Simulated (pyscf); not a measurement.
Routes from `[OH][In]([Cl])[Cl]` + `[ClH]`

Row 1 breaks two bonds and forms two. Row 2 breaks three and forms three: both Cl atoms leave In as Cl–Cl, while the H and Cl of HCl both bind to In. Each was searched with GFN2-xTB (tblite) first. Single points on ωB97X-D3(BJ)/def2-SVP structures (PySCF, gas phase). Energies: ωB97M-D3(BJ)/def2-TZVP, kcal/mol, from the separated reactants, singlet surface; ΔG‡ with ideal gas, 1 atm, RRHO with modes under 100 cm⁻¹ raised to 100, one conformer, R ln 2 for chiral ones without a mode under 150 cm⁻¹.

```
products                            type    ΔE‡     ΔE  ΔG‡ 298 K  ΔG‡ 900 K  ν‡ (cm⁻¹)
------------------  --------------------  -----  -----  ---------  ---------  ---------
HO–In(Cl)–Cl + HCl  four-centre exchange    0.3    0.0        9.2       30.1       635i
HO–InH–Cl + Cl–Cl    three-bond exchange  111.1  +62.4      119.0      138.5      1658i
```

Row 1: On the reactant side the descent ends in an adduct with a Cl–In contact, 10.7 kcal/mol under the separated species and 7.1 kcal/mol under the saddle at ωB97X-D3(BJ)/def2-TZVP. On the product side the descent ends in an adduct with a Cl–In contact, 10.7 kcal/mol under the separated species and 7.1 kcal/mol under the saddle at ωB97X-D3(BJ)/def2-TZVP. Row 2: On the product side the descent ends in an adduct with a Cl–In contact, 5.5 kcal/mol under the separated species and 51.9 kcal/mol under the saddle at ωB97X-D3(BJ)/def2-TZVP. 

Plain bond fissions and candidates not yet searched are not listed, and one of them may be faster. Each barrier is that of the saddle found; lower ones may exist. The restricted solution at row 2's saddle is unstable towards spin polarisation, so biradical character is likely there and that row's barrier is less safe; at row 1's saddle it is stable. Elements past Kr carry the def2 core potentials, without spin-orbit coupling.
